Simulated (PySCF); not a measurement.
Isomers C$_{3}$H$_{6}$O$_{3}$:

A. dimethyl carbonate (COC(=O)OC)
B. methoxyacetic acid
C. `InChI=1S/C3H6O3/c1-4-2-6-3-5-1/h1-3H2`

Spectrum 1. 13C{1H} NMR (computed): δ 94.1 (CH2).

Spectrum 2. 13C{1H} NMR (computed): δ 174.6 (C), 67.8 (CH2), 58.4 (CH3).

Spectrum 3. 13C{1H} NMR (computed): δ 162.0 (C), 54.2 (CH3).

Calculated, not measured (PySCF 2.14): B3LYP/pcJ-1 coupling constants (spin–dipole term left out of most H,H and C,H couplings), NMR shieldings at PBE0/pcSseg-1/GIAO, structure optimised with PBE0-D3(BJ)/def2-SVP. No relativistic terms, single conformer, isolated molecule, averaged over atoms made equivalent by symmetry, fast rotation or ring inversion.

Chemical shifts δ = σref − σ; 13C vs TMS, all at this level. Acid and N–H amide carbonyl carbons lie up to 10 ppm further downfield in solution (hydrogen bonding). Shifts are as computed. Against solution values, carbons near 30 ppm lie about +2 ppm off and those near 130 ppm about +5 ppm. Of 1211 compounds with measured shifts, 218 miss one by over three times the rms of a fit or turn the order of signals round; such compounds aren't used in these exercises.

Q: Which spectrum belongs to which compound?

A: 1–C, 2–B, 3–A.

- Spectrum 1 (C): a single 13C signal, at 94.1 ppm (sp3 carbon bearing two oxygens).
- Spectrum 2 (B): 3 13C signals; δC 174.6 is a carboxylic acid carbon; δC 67.8 is an sp3 CH2 bonded to O, α to a carbonyl.
- Spectrum 3 (A): 2 13C signals; δC 162.0 is a carbonate carbon; δC 54.2 is a methyl carbon bonded to O.

Wall time of the runs with 12 atoms in the input: PBE0/pcSseg-1 NMR shielding (3 runs), 9.4 to 18 s each; B3LYP/pcJ-1 indirect spin-spin coupling (3 runs), 20 to 32 s each. They ran on one thread of Intel Xeon Platinum 8488C (where recorded). Each time covers all that its run computed. Some hosts were shared with other jobs, which can slow a run.
